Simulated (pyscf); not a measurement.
**Four-centre exchange: germane (GeH₄) + ammonia (NH₃) -> germane (GeH₄) + ammonia (NH₃)**

Gas phase, singlet surface, charge 0. Bonds broken: Ge1–H7, H2–N6. Bonds formed: Ge1–H2, N6–H7. Single points on ωB97X-D3(BJ)/def2-SVP structures (PySCF, gas phase). Correlated levels are frozen-core, on RHF or UHF. ΔMP2 is the change of the MP2 total energy from the triple- to the quadruple-zeta basis.

Transition state (Å):

```xyz
9

Ge    -0.4181    -0.0798    -1.0019
H      0.4650     0.5954     1.3089
H      0.1625     0.9642    -2.0172
H     -1.8553    -0.2638    -1.6032
H      0.2637    -1.3911    -1.5240
N     -0.2333     0.5788     2.1027
H     -1.0154     0.2827     1.4550
H     -0.0121    -0.1408     2.8009
H     -0.3871     1.5037     2.5215
```

One imaginary mode, 651i cm⁻¹; descent along it reached the two sides named.

```tsv
bond	change	reactant side (Å)	saddle	product side
Ge1–H7	breaks	1.533	2.554	4.9
H2–N6	breaks	1.020	1.057	2.7
Ge1–H2	forms	5.0	2.564	1.533
N6–H7	forms	2.8	1.058	1.020
```

Electronic energies relative to the separated reactants (kcal/mol):

| level | barrier | reaction energy | reverse barrier |
|---|---|---|---|
| ωB97X-D3(BJ)/def2-TZVP | 48.9 | 0.0 | 48.9 |
| PBE/def2-TZVP | 39.8 | 0.0 | 39.8 |
| r²SCAN/def2-TZVP | 44.7 | 0.0 | 44.7 |
| B3LYP-D3(BJ)/def2-TZVP | 44.2 | 0.0 | 44.2 |
| PBE0-D3(BJ)/def2-TZVP | 42.6 | 0.0 | 42.6 |
| M06-2X/def2-TZVP | 47.4 | 0.0 | 47.4 |
| ωB97M-D3(BJ)/def2-TZVP | 46.5 | 0.0 | 46.5 |
| HF/def2-TZVP | 58.4 | 0.0 | 58.4 |
| MP2/def2-QZVPP | 48.7 | 0.0 | 48.7 |
| CCSD/def2-TZVPP | 51.1 | 0.0 | 51.1 |
| CCSD(T)/def2-TZVPP | 49.4 | 0.0 | 49.4 |
| CCSD(T)/def2-TZVPP + ΔMP2(QZVPP) | 48.6 | 0.0 | 48.6 |

With CCSD(T)/def2-TZVPP + ΔMP2(QZVPP) energies and thermal terms (ideal gas, 1 atm, RRHO with modes under 100 cm⁻¹ raised to 100, one conformer, R ln 2 for chiral ones without a mode under 150 cm⁻¹), in kcal/mol:

```
T (K)   ΔH‡   ΔG‡   ΔH   ΔG
-----  ----  ----  ---  ---
298    50.1  56.5  0.0  0.0
600    50.2  62.9  0.0  0.0
900    50.6  69.2  0.0  0.0
1200   51.0  75.3  0.0  0.0
```

This is the saddle that the search found; another between the same sides may lie lower. The CCSD(T) − MP2 part came from the unnamed code, without density fitting, on the same reference. The frozen core leaves the outer d or s,p core shells of the metals and heavy elements correlated in the MP2 and CC values, and def2-TZVPP describes them poorly, which can shift differences by a few kcal/mol. Elements up to Kr have no core potential and no relativistic terms here.
